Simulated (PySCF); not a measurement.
C4H5F.
Cartesian coordinates in Å at the PBE0-D3(BJ)/def2-SVP level; atoms count from 1:
```xyz
10
C4H5F angstrom
C      2.022    0.408   -0.011
C      0.818   -0.087   -0.133
C     -0.394   -0.567   -0.254
C     -1.615    0.115    0.280
F     -2.325   -0.735    1.092
H      2.435    1.095   -0.757
H      2.656    0.145    0.842
H     -0.550   -1.513   -0.789
H     -2.277    0.417   -0.551
H     -1.338    1.016    0.851
```

Computed, not measured: PySCF, PBE0-D3(BJ)/def2-SVP geometry optimisation, gas phase.

Masses are those of the commonest isotopes; rigid-rotor values at the optimised geometry. The values belong to one conformer with, in the numbering `[CH2:1]=[C:2]=[CH:3][CH2:4][F:5]`, C2–C3–C4–F5 -126°.

(1) Give the principal moments of inertia and the rotational constants in MHz.

(2) Classify the top.

(3) What does the inertial defect say?

(4) Give the other two planar moments, Paa and Pbb, and the rms extents of the mass along the axes.

(5) Where do the levels up to J = 2 lie, in MHz?

(6) Which types of transition are allowed, and where do some lines up to J = 4 fall?

(7) Estimate the classical rotational partition function at 10 K, 50 K and 298.15 K.

Answers

(1) Ia = 23.02, Ib = 226.51, Ic = 228.12 u·Å²; 505379 MHz·u·Å²/I gives A = 21953, B = 2231, C = 2215 MHz.

(2) A near-prolate asymmetric top: κ = (2 × 2231 − 21953 − 2215)/(21953 − 2215) = -1.00.

(3) Not planar: Δ = Ic − Ia − Ib = -21.42 u·Å². For a rigid frame Δ = −2 Σ m c², so Σ m c² = 10.71 u·Å² lies off the ab plane: 4.68 from hydrogen and 6.03 from heavier atoms. The atom farthest from that plane is 1.34 Å away.

(4) Paa = Σ m a² = (Ib + Ic − Ia)/2 = 215.80 and Pbb = Σ m b² = (Ia + Ic − Ib)/2 = 12.31 u·Å². With the mass M = 72.04 u, the rms extents √(P/M) along a, b and c are 1.73, 0.41, 0.39 Å.

(5) Above 0(0,0):
J = 1: 1(0,1) 4447, 1(1,1) 24168, 1(1,0) 24184
J = 2: 2(0,2) 13340, 2(1,2) 33046, 2(1,1) 33093, 2(2,1) 92257, 2(2,0) 92257
Those of J = 1 are B + C, A + C and A + B.

(6) The dipole components are |μa| = 1.45 D, |μb| = 0.32 D, |μc| = 1.04 D. Intensities carry the squares of the components, which stand as 1.00 : 0.05 : 0.52 (a : b : c). Some lines, for components of 0.1 D or more:

```json
{"type": "a", "branch": "R", "J(Ka,Kc)": "3(2,1) ← 2(2,0)", "MHz": "13340", "lower level (cm⁻¹)": "3.077"}
{"type": "a", "branch": "R", "J(Ka,Kc)": "4(3,1) ← 3(3,0)", "MHz": "17786", "lower level (cm⁻¹)": "6.813"}
{"type": "a", "branch": "R", "J(Ka,Kc)": "4(1,3) ← 3(1,2)", "MHz": "17818", "lower level (cm⁻¹)": "1.550"}
{"type": "b", "branch": "Q", "J(Ka,Kc)": "3(1,2) ← 3(0,3)", "MHz": "19776", "lower level (cm⁻¹)": "0.890"}
{"type": "c", "branch": "R", "J(Ka,Kc)": "2(1,1) ← 1(0,1)", "MHz": "28646", "lower level (cm⁻¹)": "0.148"}
{"type": "b", "branch": "R", "J(Ka,Kc)": "3(1,3) ← 2(0,2)", "MHz": "33022", "lower level (cm⁻¹)": "0.445"}
{"type": "c", "branch": "R", "J(Ka,Kc)": "3(1,2) ← 2(0,2)", "MHz": "33116", "lower level (cm⁻¹)": "0.445"}
{"type": "b", "branch": "Q", "J(Ka,Kc)": "4(2,2) ← 4(1,3)", "MHz": "59110", "lower level (cm⁻¹)": "2.144"}
{"type": "b", "branch": "Q", "J(Ka,Kc)": "3(2,1) ← 3(1,2)", "MHz": "59141", "lower level (cm⁻¹)": "1.550"}
{"type": "b", "branch": "Q", "J(Ka,Kc)": "3(2,2) ← 3(1,3)", "MHz": "59235", "lower level (cm⁻¹)": "1.546"}
{"type": "c", "branch": "R", "J(Ka,Kc)": "2(2,0) ← 1(1,0)", "MHz": "68073", "lower level (cm⁻¹)": "0.807"}
{"type": "c", "branch": "R", "J(Ka,Kc)": "2(2,1) ← 1(1,1)", "MHz": "68089", "lower level (cm⁻¹)": "0.806"}
{"type": "b", "branch": "R", "J(Ka,Kc)": "2(2,0) ← 1(1,1)", "MHz": "68089", "lower level (cm⁻¹)": "0.806"}
{"type": "c", "branch": "R", "J(Ka,Kc)": "3(2,2) ← 2(1,2)", "MHz": "72551", "lower level (cm⁻¹)": "1.102"}
{"type": "b", "branch": "R", "J(Ka,Kc)": "3(2,1) ← 2(1,2)", "MHz": "72551", "lower level (cm⁻¹)": "1.102"}
{"type": "c", "branch": "R", "J(Ka,Kc)": "4(2,3) ← 3(1,3)", "MHz": "77021", "lower level (cm⁻¹)": "1.546"}
{"type": "c", "branch": "Q", "J(Ka,Kc)": "4(3,2) ← 4(2,2)", "MHz": "98647", "lower level (cm⁻¹)": "4.116"}
{"type": "b", "branch": "R", "J(Ka,Kc)": "3(3,1) ← 2(2,0)", "MHz": "111987", "lower level (cm⁻¹)": "3.077"}
{"type": "b", "branch": "R", "J(Ka,Kc)": "4(3,2) ← 3(2,1)", "MHz": "116433", "lower level (cm⁻¹)": "3.522"}
{"type": "c", "branch": "R", "J(Ka,Kc)": "4(3,1) ← 3(2,1)", "MHz": "116433", "lower level (cm⁻¹)": "3.522"}
{"type": "c", "branch": "R", "J(Ka,Kc)": "4(3,2) ← 3(2,2)", "MHz": "116433", "lower level (cm⁻¹)": "3.522"}
{"type": "b", "branch": "R", "J(Ka,Kc)": "4(3,1) ← 3(2,2)", "MHz": "116433", "lower level (cm⁻¹)": "3.522"}
```

(7) Point group C1, symmetry number σ = 1; q = (√π/σ)·√((kT/h)³/(ABC)), k/h = 20836.6 MHz/K: 512 at 10 K, 5720 at 50 K, 83300 at 298.15 K.

Not checked by PBE0-D3(BJ)/def2-SVP frequencies. No vibrational averaging or centrifugal distortion is included, and the geometry carries the error of its method.

The PBE0-D3(BJ)/def2-SVP geometry optimisation behind this (10 atoms in its input) took 8.3 s of wall time on one thread (processor not recorded).
